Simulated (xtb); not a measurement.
dihydrogen (H₂), singlet, at the geometry of the source list; xtb with GFN2-xTB with ALPB(water).

Starting point, a job that works:

xtb was given this input:
```
$ xtb mol.xyz --gfn 2 --chrg 0 --uhf 0 --alpb water --json

# file mol.xyz
2

H      0.00000000     0.00000000     0.36858300
H      0.00000000     0.00000000    -0.36858300
```

It converges to -0.98101 Eh.

Edit:
```diff
-H      0.00000000     0.00000000     0.36858300
-H      0.00000000     0.00000000    -0.36858300
+H     0.00000000    0.00000000    0.69652092
+H     0.00000000    0.00000000   -0.69652092
```

Task: What does the program do after this edit?

Result: Coordinates in bohr were typed where the program reads ångström. The run ends without an error, but with the wrong result: -0.91342 Eh against -0.98101 Eh for the correct input (42.41 kcal/mol). Signs: gap 4.34 eV in place of 18.04 eV; gradient norm 0.097 Eh/bohr in place of 0.033 Eh/bohr.

Edit:
```diff
-$ xtb mol.xyz --gfn 2 --chrg 0 --uhf 0 --alpb water --json
+$ xtb mol.xyz --gfn 2 --chrg 0 --uhf 0 --alpb dfm --json
```

Task: Predict the outcome of the edited job.

Result: The solvent name is misspelt. The program stops before any SCF cycle: `-1- solv_model_loadInternalParam: solvent: 'dfm' is not parametrized`.

Edit:
```diff
-H      0.00000000     0.00000000    -0.36858300
+H     0,00000000    0.00000000   -0.36858300
```

Task: What does the program do after this edit?

Result: A coordinate of atom 2 has a decimal comma. The program accepts it and gives the same energy as the correct input, -0.98101 Eh, so here the slip does no harm.

Edit:
```diff
-$ xtb mol.xyz --gfn 2 --chrg 0 --uhf 0 --alpb water --json
+$ xtb mol.xyz --gfn 2 --chrg 1 --uhf 0 --alpb water --json
```

Task: Predict the outcome of the edited job.

Result: The charge was typed as 1. The run ends without an error, but with the wrong result: -0.48008 Eh against -0.98101 Eh for the correct input (314.3 kcal/mol). Signs: gap 21.92 eV in place of 18.04 eV; gradient norm 0.146 Eh/bohr in place of 0.033 Eh/bohr.

Edit:
```diff
-H      0.00000000     0.00000000    -0.36858300
+Hh     0.00000000    0.00000000   -0.36858300
```

Task: Predict the outcome of the edited job.

Result: The element symbol of atom 2 was typed as Hh. The program stops before any SCF cycle: `-1- Error: Cannot map symbol to atomic number`.
